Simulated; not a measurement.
A run for the program: R-wB97X-V/def2-TZVPPD on CHN (SMILES C#N) with ghost functions. Files ending in .json are basis or fitting sets from the Basis Set Exchange.

Input:
```yaml
crystal:
  periodic: [false, false, false]
  atoms:
    - {symbol: C, position_ang: [0.60170557, 0.43741125, 3.08901584]}
    - {symbol: N, position_ang: [-0.36523691, -0.17752207, 3.11510102]}
    - {symbol: H, position_ang: [1.50155223, 1.00943705, 3.05390375]}
basis:
  gaussian:
    orbitals: def2-TZVPPD.json
    ghost_atoms:
      - {symbol: O, position_ang: [-1.16938969, -0.74682711, -0.35087163]}
      - {symbol: C, position_ang: [-0.20303124, -0.12951649, -0.19348631]}
      - {symbol: O, position_ang: [0.76828343, 0.49074969, -0.04811055]}
hamiltonian:
  xc: {name: wB97X-V}
scf: {lower_state_search: off}
```

Problem. What total energy does the run end on?

Solution. -93.4302 hartree.
